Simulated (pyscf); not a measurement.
# Atom transfer: O=V(F)(F)–F (SMILES [O]=[V]([F])([F])[F]) + H• (SMILES [H]) → [O=V(F)–F]• (SMILES [O]=[V]([F])[F]) + HF (SMILES F)

Gas phase, doublet surface, charge 0. Bonds broken: V2–F3. Bonds formed: F3–H6. Single points on ωB97X-D3(BJ)/def2-SVP structures (PySCF, gas phase).

Transition state (Å):

```xyz
6

O     -0.4358     0.0804     1.6972
V     -1.3356    -0.1523     0.4827
F     -0.7180     0.8079    -0.8791
F     -2.9749     0.1913     0.8400
F     -1.1143    -1.7526    -0.0905
H     -0.0691     0.3864    -2.0927
```

One imaginary mode, 2093i cm⁻¹; descent along it reached the two sides named, in the forms told below.

```json
[
 {"bond": "V2–F3", "change": "breaks", "reactant side (Å)": "1.701", "saddle": "1.777", "product side": "2.080"},
 {"bond": "F3–H6", "change": "forms", "reactant side (Å)": "3.3", "saddle": "1.439", "product side": "0.985"}
]
```

Electronic energies relative to the separated reactants (kcal/mol):

```json
[
 {"level": "ωB97X-D3(BJ)/def2-TZVP", "barrier": "16.1", "reaction energy": "-26.1", "reverse barrier": "42.2"},
 {"level": "PBE/def2-TZVP", "barrier": "6.9", "reaction energy": "-10.5", "reverse barrier": "17.4"},
 {"level": "r²SCAN/def2-TZVP", "barrier": "7.0", "reaction energy": "-12.3", "reverse barrier": "19.3"},
 {"level": "B3LYP-D3(BJ)/def2-TZVP", "barrier": "7.4", "reaction energy": "-24.0", "reverse barrier": "31.4"},
 {"level": "PBE0-D3(BJ)/def2-TZVP", "barrier": "10.7", "reaction energy": "-23.3", "reverse barrier": "34.0"},
 {"level": "M06-2X/def2-TZVP", "barrier": "13.7", "reaction energy": "-37.8", "reverse barrier": "51.5"},
 {"level": "ωB97M-D3(BJ)/def2-TZVP", "barrier": "14.3", "reaction energy": "-29.0", "reverse barrier": "43.3"}
]
```

With ωB97M-D3(BJ)/def2-TZVP energies and thermal terms (ideal gas, 1 atm, RRHO with modes under 100 cm⁻¹ raised to 100, one conformer, R ln 2 for chiral ones without a mode under 150 cm⁻¹), in kcal/mol:

| T (K) | ΔH‡ | ΔG‡ | ΔH | ΔG |
|---|---|---|---|---|
| 298 | 14.0 | 19.7 | -25.4 | -29.9 |
| 600 | 13.7 | 25.5 | -26.1 | -34.2 |
| 900 | 13.4 | 31.5 | -27.1 | -38.0 |
| 1200 | 13.1 | 37.6 | -28.1 | -41.4 |

On the product side the descent ends in an adduct with a F–V contact, 17.4 kcal/mol under the separated species and 59.6 kcal/mol under the saddle at ωB97X-D3(BJ)/def2-TZVP. What is counted as broken (F–V) persists as a longer contact in the product adduct; parting that adduct is a step of its own. The separated OVF₂ structure keeps a small imaginary mode (29i cm⁻¹), so it is not a confirmed minimum and the reaction's ΔH and ΔG are approximate. One saddle was located; it need not be the lowest between these sides. The angle at the transferred F is 130°. Open-shell species with a d-block atom are single-reference here; other states, and whether the spin sits on metal or ligand, were not checked.
